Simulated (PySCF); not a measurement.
# Si2H4Cl (SMILES [SiH2][SiH2]Cl): UHF/cc-pVTZ

Aim: the vertical ionisation energy of Si2H4Cl at UHF/cc-pVTZ, from 2 runs. 

Program for the calculation: PySCF 2.14.0.

## Step 1: The molecule

Si2H4Cl: 7 atoms, total charge 0, spin state doublet. SMILES: `[SiH2][SiH2]Cl`. The shape is that of a PBE0-D4/def2-TZVP optimisation. This is one conformer, not always the lowest.

Bond lengths: Si1–Si2 2.324 Å, Si2–Cl3 2.062 Å, Si1–H4 1.487 Å, Si1–H5 1.489 Å, Si2–H6 1.484 Å, Si2–H7 1.486 Å. Angles: Si1–Si2–Cl3 108.2°, Si1–Si2–H6 110.2°, Si1–Si2–H7 113.9°, Cl3–Si2–H6 108.4°, Cl3–Si2–H7 107.1°, Si2–Si1–H4 113.9°, Si2–Si1–H5 113.5°, H6–Si2–H7 108.9°, H4–Si1–H5 110.7°.

## Step 2: The energy at UHF/cc-pVTZ

Contents of calc.py:

```python
# [SiH2][SiH2]Cl
from pyscf import gto

system = gto.M(
    atom='''
Si    -2.465337     0.372465    -0.926155
Si     1.466994    -0.146643     0.958469
Cl     1.688848    -3.788334     2.327765
H     -2.964413    -1.418050    -3.033955
H     -2.987468     3.019215    -1.725509
H      1.748564     1.627243     3.112379
H      3.628652     0.205602    -0.799354
''',
    max_memory=1860,
    unit='bohr',
    spin=1,
    verbose=3,
    basis='cc-pvtz',
)

myscf = system.UHF()
myscf.conv_tol = 1e-10
myscf.kernel()
if not myscf.converged:
    myscf = myscf.newton().run(myscf.mo_coeff, myscf.mo_occ)

energy = myscf.e_tot
print('Final energy', energy)
```

The run is started by

```bash
$ OMP_NUM_THREADS=1 python calc.py
```

The log of the run:

```text
converged SCF energy = -1039.75069908415  <S^2> = 0.7596023  2S+1 = 2.0095794
Final energy -1039.7506990841537
```

It took 13 s on 1 thread of Arm Neoverse V2, shared host; peak memory 0.72 GiB.

## Step 3: The singlet cation at the same level

Contents of run.py:

```python
from pyscf import gto

system = gto.M(
    atom='''
Si  -1.304600   0.197100  -0.490100
Si   0.776300  -0.077600   0.507200
Cl   0.893700  -2.004700   1.231800
H   -1.568700  -0.750400  -1.605500
H   -1.580900   1.597700  -0.913100
H    0.925300   0.861100   1.647000
H    1.920200   0.108800  -0.423000
''',
    charge=1,
    max_memory=1860,
    basis='cc-pvtz',
    verbose=3,
    spin=0,
)

mf = system.RHF()
mf.conv_tol = 1e-10
mf.kernel()
if not mf.converged:
    mf = mf.newton().run(mf.mo_coeff, mf.mo_occ)

energy = mf.e_tot
print('E(%s) = %.9f' % ('HF', energy))
```

The run is started by

```bash
$ OMP_NUM_THREADS=1 python run.py
```

The log of the run:

```text
converged SCF energy = -1039.45160591033
E(HF) = -1039.451605910
```

It took 7.8 s on 1 thread of Arm Neoverse V2, shared host; peak memory 0.71 GiB.

## Step 4: What came out

At UHF/cc-pVTZ:

| quantity | value |
| --- | --- |
| doublet Si2H4Cl: total energy | -1039.75070 Eh |
| doublet Si2H4Cl: dipole moment | 1.50 D |
| doublet Si2H4Cl: HOMO energy (highest over α and β) | -9.11 eV |
| doublet Si2H4Cl: LUMO energy (lowest over α and β) | 0.77 eV |
| doublet Si2H4Cl: ⟨S²⟩ | 0.760 |
| singlet cation: total energy | -1039.45161 Eh |
| singlet cation: HOMO energy | -16.54 eV |
| singlet cation: LUMO energy | -7.17 eV |
| singlet cation: HOMO–LUMO gap | 9.37 eV |
| vertical ionisation energy (to the singlet cation) | 8.139 eV |

Removing an electron at fixed nuclei costs 8.14 eV (188 kcal/mol). Only the singlet of the ionised species was computed; a triplet could lie lower. Mulliken charges (singlet cation) run from -0.18 on Cl3 to +0.53 on Si1; they depend strongly on the basis.
